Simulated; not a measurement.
A nudged elastic band was laid between two geometries of AlH₃O (5 atoms, charge 0, multiplicity 1).

The calculation used RKS BLYP-D4/def2-mTZVP.

```json
{"movable images": "7", "climbing image": "yes", "spring": "5.0 eV/Å²", "optimiser": "quadratic models (default)", "start path": "through a guess of the saddle point", "force threshold": "0.05 eV/Å", "iteration limit": "60", "end points": "relaxed"}
```

Image 0:

```xyz
5
Properties=species:S:1:pos:R:3
Al 0.353 -0.084 0.185
H 0.237 -0.186 1.768
H 1.690 0.212 -0.608
O -1.039 -0.301 -0.807
H -1.913 -0.488 -0.423
```

Image 8:

```xyz
5
Properties=species:S:1:pos:R:3
Al -0.729 -0.210 -2.186
H 1.108 0.025 1.107
H 1.707 0.126 1.543
O -1.012 -0.319 -0.484
H -1.746 -0.469 0.135
```

(1) Which bonds break or form, and what moves?

(2) What energy profile does the band end with?

(3) What is the geometry of the highest image?

## Answers

(1) Bonds broken: Al1–H2, Al1–H3. Bonds formed: H2–H3. AlH3O becomes AlHO + H2.

(2) It converged. The highest image is number 2 of 0 to 8, 73.6 kcal/mol above the first end and 60.8 kcal/mol above the last; the last end lies 12.8 kcal/mol above the first. Neighbouring images differ by up to 2.4 eV, so the band resolves the path poorly. A vibrational analysis at the climbing image gives one clearly imaginary mode, 1310i cm⁻¹: a first-order saddle point. The orbitals stay closed-shell, which can raise the energy where a bond breaks towards radicals; this wasn't checked here.

```json
{"image": "0", "path coordinate (Å)": "0.00", "energy (kcal/mol)": "0.0", "Al1–H2 (Å)": "1.59", "Al1–H3 (Å)": "1.58", "H2–H3 (Å)": "2.81"}
{"image": "1", "path coordinate (Å)": "0.78", "energy (kcal/mol)": "19.0", "Al1–H2 (Å)": "1.58", "Al1–H3 (Å)": "1.54", "H2–H3 (Å)": "2.24"}
{"image": "2", "path coordinate (Å)": "1.56", "energy (kcal/mol)": "73.6", "Al1–H2 (Å)": "1.96", "Al1–H3 (Å)": "1.58", "H2–H3 (Å)": "1.50"}
{"image": "3", "path coordinate (Å)": "2.18", "energy (kcal/mol)": "30.3", "Al1–H2 (Å)": "2.28", "Al1–H3 (Å)": "1.95", "H2–H3 (Å)": "0.85"}
{"image": "4", "path coordinate (Å)": "2.80", "energy (kcal/mol)": "15.3", "Al1–H2 (Å)": "3.03", "Al1–H3 (Å)": "2.65", "H2–H3 (Å)": "0.75"}
{"image": "5", "path coordinate (Å)": "3.42", "energy (kcal/mol)": "13.6", "Al1–H2 (Å)": "3.78", "Al1–H3 (Å)": "3.21", "H2–H3 (Å)": "0.75"}
{"image": "6", "path coordinate (Å)": "4.04", "energy (kcal/mol)": "13.5", "Al1–H2 (Å)": "3.78", "Al1–H3 (Å)": "3.78", "H2–H3 (Å)": "0.75"}
{"image": "7", "path coordinate (Å)": "4.66", "energy (kcal/mol)": "13.1", "Al1–H2 (Å)": "3.61", "Al1–H3 (Å)": "4.13", "H2–H3 (Å)": "0.75"}
{"image": "8", "path coordinate (Å)": "5.27", "energy (kcal/mol)": "12.8", "Al1–H2 (Å)": "3.78", "Al1–H3 (Å)": "4.47", "H2–H3 (Å)": "0.75"}
```

(3) 
```xyz
5
Properties=species:S:1:pos:R:3
Al 0.381 0.055 -0.626
H 0.477 -0.240 1.309
H 1.589 0.165 0.384
O -1.297 -0.289 -0.867
H -1.822 -0.537 -0.085
```

Run time: 80 s on 1 thread of Intel(R) Xeon(R) 6975P-C (Granite Rapids) (shared host), peak memory 0.11 GiB.
